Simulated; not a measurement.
Mulliken charges of C₃H₅NS (`CC1(S)C=N1`) from B3LYP/def2-TZVPP (PBE0-D4/def2-TZVP geometry).

```
atom   x (Å)   y (Å)   z (Å)  charge (e)
  C1  -0.781  -0.953  -0.502      -0.240
  C2   0.063   0.084   0.179       0.138
  S3   0.795  -0.564   1.692      -0.164
  C4   0.616   1.225  -0.486      -0.092
  N5  -0.405   1.518   0.183      -0.190
  H6  -1.569  -1.305   0.170       0.099
  H7  -0.177  -1.814  -0.800       0.094
  H8  -1.248  -0.529  -1.392       0.086
  H9   1.420   0.568   2.048       0.096
 H10   1.368   1.720  -1.090       0.172
```

**Question.** By hand: the dipole of these point charges (1 e Å = 4.8032 D).

**Answer.** Σ q r = (0.178, -0.063, -0.291) e Å, of length 0.347 e Å = 1.67 D.

**Question.** How does the dipole of the full density compare? (Estimate.)

**Answer.** The calculation gave: (0.279, -0.017, -0.378) e Å, 2.26 D; the point charges give 0.74 times that, at 10° from its direction.

Point charges leave out the atoms' own dipoles, such as those of lone pairs, and Mulliken's split depends on the basis, so the two needn't agree.

B3LYP here is the variant with VWN-RPA as its local correlation; programs differ in this.

Wall-clock times of runs on this molecule (10 atoms): PBE0-D4/def2-TZVPP single point, 1.9 s; PBE0-D4/def2-TZVP relaxation, 18 s. They ran on 4 threads of Arm Neoverse V2. The hosts were shared, so the times are rough. The program was a development build.
